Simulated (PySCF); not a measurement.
A mixed set of molecules. Method: TDDFT B3LYP/def2-SVPD, vertical, gas phase, core orbitals frozen in the response in PySCF 2.14.0, density-fitted response routines. Geometries: PBE0-D3(BJ)/def2-SVP; one conformer of each isolated species. Triplets are in the Tamm–Dancoff approximation. Relativistic effects are left out although some hold elements past zinc.

Problem. Rank by computed LUMO energy, lowest first.
A. `C#C/C=N/C`
B. `CO[Se](F)(F)(F)(F)F`
C. `[SiH3][C@H]([SiH2]Cl)[SiH2]N`
D. `CSBBr`
E. `C1=CNC=C1`
F. `N[SiH2]P`
G. `C1CC1C#N`

Solution. B (-3.82 eV), A (-1.61 eV), D (-1.49 eV), C (-0.46 eV), F (-0.21 eV), G (-0.04 eV), E (0.50 eV).

```json
{"SMILES": "CO[Se](F)(F)(F)(F)F", "LUMO (eV)": "-3.82", "first f ≥ 0.01 (nm)": "208", "gap (eV)": "5.86", "f (S1)": "0.002", "T1 (eV)": "4.20", "S1 mainly": "H→L (99%)"}
{"SMILES": "C#C/C=N/C", "LUMO (eV)": "-1.61", "first f ≥ 0.01 (nm)": "223", "gap (eV)": "5.84", "f (S1)": "0.001", "T1 (eV)": "3.63", "S1 mainly": "H→L (99%)"}
{"SMILES": "CSBBr", "LUMO (eV)": "-1.49", "first f ≥ 0.01 (nm)": "221", "gap (eV)": "6.09", "f (S1)": "0.000", "T1 (eV)": "4.29", "S1 mainly": "H-1→L (100%)"}
{"SMILES": "N[SiH2][C@H]([SiH3])[SiH2]Cl", "LUMO (eV)": "-0.46", "first f ≥ 0.01 (nm)": "197", "gap (eV)": "6.76", "f (S1)": "0.006", "T1 (eV)": "5.69", "S1 mainly": "H→L (93%)"}
{"SMILES": "N[SiH2]P", "LUMO (eV)": "-0.21", "first f ≥ 0.01 (nm)": "210", "gap (eV)": "6.83", "f (S1)": "0.010", "T1 (eV)": "5.37", "S1 mainly": "H→L (81%)"}
{"SMILES": "N#CC1CC1", "LUMO (eV)": "-0.04", "first f ≥ 0.01 (nm)": "166", "gap (eV)": "8.32", "f (S1)": "0.002", "T1 (eV)": "6.07", "S1 mainly": "H→L (83%)"}
{"SMILES": "c1cc[nH]c1", "LUMO (eV)": "0.50", "first f ≥ 0.01 (nm)": "192", "gap (eV)": "6.44", "f (S1)": "0.000", "T1 (eV)": "4.36", "S1 mainly": "H→L (100%)"}
```

H and L stand for HOMO and LUMO.

Cost: 7 timed runs behind this (TDDFT B3LYP/def2-SVPD; inputs of 8 to 16 atoms) took 23 to 72 s of wall time each (median 48 s), on one thread of various AMD EPYC, Arm Neoverse and Intel Xeon processors (where recorded). Some hosts were shared, so the times are rough.
